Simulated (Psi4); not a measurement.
# C3H4N2 (imidazole) at DSD-PBEP86/def2-SVP (density fitting for correlation)

Aim: the vertical singlet–triplet gap of C3H4N2 (imidazole) at DSD-PBEP86/def2-SVP (density fitting for correlation), from 2 runs. 

The calculation is run with Psi4 1.11.

1 further run of the same task is left out (set aside as unsound or not needed). Runs told in other sessions of the task aren't counted.

## (1) The structure to begin with

C3H4N2 has 9 atoms, charge 0, and is taken as a singlet. As SMILES, `c1c[nH]cn1`. The shape is that of a PBE0-D4/def2-TZVP optimisation.

Bond lengths: C1–C2 1.365 Å, C2–N3 1.369 Å, N3–C4 1.355 Å, C1–N5 1.368 Å, C4–N5 1.307 Å, C1–H6 1.079 Å, C2–H7 1.077 Å, N3–H8 1.004 Å, C4–H9 1.080 Å. Some angles: C1–C2–N3 105.1°, C2–C1–N5 110.6°, C2–N3–C4 107.4°, N3–C4–N5 111.6°, C1–N5–C4 105.4°, C1–C2–H7 132.5°, N3–C2–H7 122.4°, C2–C1–H6 127.8°, N5–C1–H6 121.6°, C2–N3–H8 126.2°.

## (2) The energy at DSD-PBEP86/def2-SVP (density fitting for correlation)

File c3h4n2.xyz:

```xyz
9
C3H4N2
C      0.001410     1.139060    -0.466270
C      0.708380    -0.004470    -0.704160
N      0.203350    -0.924240     0.174540
C     -0.767960    -0.307830     0.891010
N     -0.915140     0.938890     0.528890
H      0.102920     2.094350    -0.957320
H      1.499340    -0.241150    -1.395890
H      0.499250    -1.879370     0.269450
H     -1.331530    -0.815240     1.659740
```

File run.py:

```python
import psi4

psi4.set_memory('2200 MB')
psi4.set_num_threads(1)
psi4.core.set_output_file('psi4.out', False)

with open('c3h4n2.xyz') as f:
    atoms = ''.join(f.readlines()[2:])
geom = psi4.geometry('0 1\n' + atoms + 'symmetry c1')

psi4.set_options({
    'reference': 'rks',
    'puream': True,
    'e_convergence': 1e-09,
    'd_convergence': 1e-08,
    'scf_type': 'pk',
    'dft_radial_points': 99,
    'dft_spherical_points': 590,
    'num_frozen_docc': 5,
})

e, wfn = psi4.energy("dsd-pbep86/def2-SVP", molecule=geom, return_wfn=True)
print(f'dsd-pbep86/def2-SVP energy: {e:.10f} Eh')
```

Command:

```console
$ python run.py
```

psi4.out:

```text
=> Loading Basis Set <=

    Name: DEF2-SVP
    Role: ORBITAL
    Keyword: BASIS

         ---------------------------------------------------------
                                   SCF
                              RKS Reference
                        1 Threads,   2098 MiB Core
         ---------------------------------------------------------

  ==> Geometry <==

    Molecular point group: c1
    Full point group: C1

    Geometry (in Angstrom), charge = 0, multiplicity = 1:

       Center              X                  Y                   Z               Mass
    ------------   -----------------  -----------------  -----------------  -----------------
         C            0.146760585567     1.002689938692    -0.555482698931    12.000000000000
         C            0.853730585567    -0.140840061308    -0.793372698931    12.000000000000
         N            0.348700585567    -1.060610061308     0.085327301069    14.003074004430
         C           -0.622609414433    -0.444200061308     0.801797301069    12.000000000000
         N           -0.769789414433     0.802519938692     0.439677301069    14.003074004430
         H            0.248270585567     1.957979938692    -1.046532698931     1.007825032230
         H            1.644690585567    -0.377520061308    -1.485102698931     1.007825032230
         H            0.644600585567    -2.015740061308     0.180237301069     1.007825032230
         H           -1.186179414433    -0.951610061308     1.570527301069     1.007825032230

  Running in c1 symmetry.

  Rotational constants: A =      0.32905  B =      0.31728  C =      0.16153 [cm^-1]
  Rotational constants: A =   9864.63800  B =   9511.88574  C =   4842.52546 [MHz]
  Nuclear repulsion =  164.120452134819942

  Charge       = 0
  Multiplicity = 1
  Electrons    = 36
  Nalpha       = 18
  Nbeta        = 18

  ==> Algorithm <==

  SCF Algorithm Type is PK.
  DIIS enabled.
  MOM disabled.
  Fractional occupation disabled.
  Guess Type is SAD.
  Energy threshold   = 1.00e-09
  Density threshold  = 1.00e-08
  Integral threshold = 1.00e-12

  ==> Primary Basis <==

  Basis Set: DEF2-SVP
    Blend: DEF2-SVP
    Number of shells: 42
    Number of basis functions: 90
    Number of Cartesian functions: 95
    Spherical Harmonics?: true
    Max angular momentum: 2

  ==> DFT Potential <==

   => LibXC <=

    Version 7.1.2

   => Composite Functional: DSD-PBEP86 <=

    DSD-PBEP86 SCS Double Hybrid XC Functional (not dispersion corrected)

    Deriv               =              1
    GGA                 =           TRUE
    Meta                =          FALSE

    Exchange Hybrid     =           TRUE
    MP2 Hybrid          =           TRUE

   => Exchange Functionals <=

    0.2800     XC_GGA_X_PBE

   => Exact (HF) Exchange <=

    0.7200               HF

   => Correlation Functionals <=

    0.4400     XC_GGA_C_P86

   => MP2 Correlation <=

    MP2 SCS Hybrid      =           TRUE
    MP2 OS Alpha        =       0.510000
    MP2 SS Alpha        =       0.360000

   => LibXC Density Thresholds  <==

    XC_GGA_C_P86:  1.00E-15
    XC_GGA_X_PBE:  1.00E-15

   => Molecular Quadrature <=

    Radial Scheme          =       TREUTLER
    Pruning Scheme         =           NONE
    Nuclear Scheme         =       TREUTLER

    Blocking Scheme        =         OCTREE
    BS radius alpha        =              1
    Pruning alpha          =              1
    Radial Points          =             99
    Spherical Points       =            590
    Total Points           =         492022
    Total Blocks           =           3492
    Max Points             =            256
    Max Functions          =             90
    Weights Tolerance      =       1.00E-15

  ==> Integral Setup <==

  Using in-core PK algorithm.
   Calculation information:
      Number of atoms:                   9
      Number of AO shells:              42
      Number of primitives:             80
      Number of atomic orbitals:        95
      Number of basis functions:        90

      Integral cutoff                 1.00e-12
      Number of threads:                 1

  Performing in-core PK
  Using 16773120 doubles for integral storage.
  We computed 399058 shell quartets total.
  Whereas there are 408156 unique shell quartets.

  ==> DiskJK: Disk-Based J/K Matrices <==

    J tasked:                  Yes
    K tasked:                  Yes
    wK tasked:                  No
    Memory [MiB]:              500
    Schwarz Cutoff:          1E-12

  Cached 50.0% of DFT collocation blocks in 0.553 [GiB].

  Minimum eigenvalue in the overlap matrix is 1.7941445942E-03.
  Reciprocal condition number of the overlap matrix is 2.9546117609E-04.
    Using symmetric orthogonalization.

  ==> Pre-Iterations <==

  SCF Guess: Superposition of Atomic Densities via on-the-fly atomic UHF (no occupation information).

   -------------------------
    Irrep   Nso     Nmo
   -------------------------
     A         90      90
   -------------------------
    Total      90      90
   -------------------------

  ==> Iterations <==

                        Total Energy        Delta E     RMS |[F,P]|

   @RKS iter SAD:  -225.04658989138625   -2.25047e+02   0.00000e+00
   @RKS iter   1:  -225.08740860098450   -4.08187e-02   4.94910e-03 ADIIS/DIIS
   @RKS iter   2:  -225.14758836536879   -6.01798e-02   3.72096e-03 ADIIS/DIIS
   @RKS iter   3:  -225.19843219953640   -5.08438e-02   6.75219e-04 ADIIS/DIIS
   @RKS iter   4:  -225.19999779253737   -1.56559e-03   2.90983e-04 ADIIS/DIIS
   @RKS iter   5:  -225.20032058863970   -3.22796e-04   4.60827e-05 DIIS
   @RKS iter   6:  -225.20033041268161   -9.82404e-06   1.79995e-05 DIIS
   @RKS iter   7:  -225.20033197159754   -1.55892e-06   5.65798e-06 DIIS
   @RKS iter   8:  -225.20033224638047   -2.74783e-07   1.36141e-06 DIIS
   @RKS iter   9:  -225.20033226241850   -1.60380e-08   7.46166e-07 DIIS
   @RKS iter  10:  -225.20033226579233   -3.37383e-09   1.31179e-07 DIIS
   @RKS iter  11:  -225.20033226600748   -2.15152e-10   4.69289e-08 DIIS
   @RKS iter  12:  -225.20033226602220   -1.47224e-11   2.52121e-08 DIIS
   @RKS iter  13:  -225.20033226602638   -4.17799e-12   3.20542e-09 DIIS
  Energy and wave function converged.

  ==> Post-Iterations <==

   Electrons on quadrature grid:
      Ntotal   =   36.0000000344 ; deviation = 3.441e-08

    Orbital Energies [Eh]
    ---------------------

    Doubly Occupied:

       1A    -15.191041     2A    -15.104291     3A    -10.920595
       4A    -10.892223     5A    -10.871383     6A     -1.231228
       7A     -1.060516     8A     -0.914108     9A     -0.756875
      10A     -0.730176    11A     -0.695264    12A     -0.557795
      13A     -0.551504    14A     -0.550765    15A     -0.517535
      16A     -0.377247    17A     -0.366196    18A     -0.297703

    Virtual:

      19A      0.121892    20A      0.126753    21A      0.172798
      22A      0.183852    23A      0.187881    24A      0.208608
      25A      0.302685    26A      0.330294    27A      0.357206
      28A      0.409988    29A      0.464476    30A      0.505993
      31A      0.533552    32A      0.611778    33A      0.618995
      34A      0.659484    35A      0.672155    36A      0.717141
      37A      0.720276    38A      0.764848    39A      0.786440
      40A      0.839158    41A      0.870423    42A      0.886479
      43A      0.939973    44A      0.957320    45A      0.985043
      46A      1.008329    47A      1.054109    48A      1.109762
      49A      1.166692    50A      1.255212    51A      1.324575
      52A      1.346081    53A      1.365703    54A      1.441997
      55A      1.492594    56A      1.507271    57A      1.540784
      58A      1.697611    59A      1.786491    60A      1.822236
      61A      1.864248    62A      1.919492    63A      1.935387
      64A      1.999451    65A      2.094748    66A      2.094977
      67A      2.115298    68A      2.166007    69A      2.188224
      70A      2.233895    71A      2.285974    72A      2.364395
      73A      2.437072    74A      2.592103    75A      2.600660
      76A      2.695045    77A      2.708104    78A      2.730371
      79A      2.899730    80A      2.960389    81A      2.973239
      82A      3.024215    83A      3.048395    84A      3.112396
      85A      3.138816    86A      3.217617    87A      3.362486
      88A      3.615167    89A      3.662527    90A      3.888224

    Final Occupation by Irrep:
              A
    DOCC [    18 ]
    NA   [    18 ]
    NB   [    18 ]

  @RKS Final Energy:  -225.20033226602638

   => Energetics <=

    Nuclear Repulsion Energy =            164.1204521348199421
    One-Electron Energy =                -629.0273006054808320
    Two-Electron Energy =                 248.7083606171605084
    DFT Exchange-Correlation Energy =      -9.0018444125260224
    Empirical Dispersion Energy =           0.0000000000000000
    VV10 Nonlocal Energy =                  0.0000000000000000
    Total Energy =                       -225.2003322660263791

Computation Completed

Properties will be evaluated at   0.000000,   0.000000,   0.000000 [a0]

Properties computed using the SCF density matrix

 Multipole Moments:

 ------------------------------------------------------------------------------------
     Multipole            Electronic (a.u.)      Nuclear  (a.u.)        Total (a.u.)
 ------------------------------------------------------------------------------------

 L = 1.  Multiply by 2.5417464519 to convert [e a0] to [Debye]
 Dipole X            :         -0.5298786            1.2681028            0.7382242
 Dipole Y            :         -0.0373043           -1.2994176           -1.3367220
 Dipole Z            :          0.5433522           -0.7335674           -0.1902153
 Magnitude           :                                                    1.5388250

 ------------------------------------------------------------------------------------

	total time  =         18 seconds =       0.30 minutes

   => Loading Basis Set <=

    Name: (DEF2-SVP AUX)
    Role: RIFIT
    Keyword: DF_BASIS_MP2

	 --------------------------------------------------------
	                          DF-MP2
	      2nd-Order Density-Fitted Moller-Plesset Theory
	              RMP2 Wavefunction,   1 Threads

	 --------------------------------------------------------

   => Auxiliary Basis Set <=

  Basis Set: (DEF2-SVP AUX)
    Blend: DEF2-SVP-RI
    Number of shells: 104
    Number of basis functions: 296
    Number of Cartesian functions: 335
    Spherical Harmonics?: true
    Max angular momentum: 3

	 --------------------------------------------------------
	                 NBF =    90, NAUX =   296
	 --------------------------------------------------------
	   CLASS    FOCC     OCC    AOCC    AVIR     VIR    FVIR
	   PAIRS       5      18      13      72      72       0
	 --------------------------------------------------------

	-----------------------------------------------------------
	 ==================> DF-MP2 Energies <====================
	-----------------------------------------------------------
	 Reference Energy          =    -225.2003322660263791 [Eh]
	 Singles Energy            =      -0.0000000000000000 [Eh]
	 Same-Spin Energy          =      -0.2152614711992765 [Eh]
	 Opposite-Spin Energy      =      -0.5901685878022795 [Eh]
	 Correlation Energy        =      -0.8054300590015560 [Eh]
	 Total Energy              =    -226.0057623250279448 [Eh]
	-----------------------------------------------------------
	 ================> DF-SCS-MP2 Energies <==================
	-----------------------------------------------------------
	 SCS Same-Spin Scale       =       0.3600000000000000 [-]
	 SCS Opposite-Spin Scale   =       0.5100000000000000 [-]
	 SCS Same-Spin Energy      =      -0.0774941296317395 [Eh]
	 SCS Opposite-Spin Energy  =      -0.3009859797791626 [Eh]
	 SCS Correlation Energy    =      -0.7799561290958276 [Eh]
	 SCS Total Energy          =    -225.9802883951222157 [Eh]
	-----------------------------------------------------------

    DSD-PBEP86 Energy Summary
    -------------------------
    DFT Reference Energy                  =  -225.2003322660263791
    Scaled MP2 Correlation                =    -0.3784801094109021
    @Final double-hybrid DFT total energy =  -225.5788123754372805

	total time  =          0 seconds =       0.00 minutes
```

Standard output:

```text
dsd-pbep86/def2-SVP energy: -225.5788123754 Eh
```

It took 19 s on 1 thread of AMD EPYC 7R43 (Zen 3), shared host; peak memory 0.92 GiB.

[end of part 1 of 2]
